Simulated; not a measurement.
We consider rock-salt SrS, described by PBE (PAW).

Total energies, extrapolated to zero smearing (they compare only within this program, potentials and cutoff; free atoms with spin allowed, lowest state found):

```
system                  energy (eV/atom)
----------------------  ----------------
rock-salt SrS, relaxed        -2225.3075
free Sr atom                  -3542.6090
free S atom                    -899.0015
```

Question: Work out the cohesive energy per atom.

Answer: E_coh = [1 × (-3542.6090) + 1 × (-899.0015)]/2 − (-2225.3075) = 4.50 eV/atom. The reference value is 4.75 ± 0.03 eV/atom (derived here from tabulated measurements, copied from a table, unchecked, brought to a static lattice with a Debye model, atoms in their spin–orbit ground levels; inputs from the CRC Handbook), a difference of -0.25 eV/atom.

The PAW data were made under PBE.
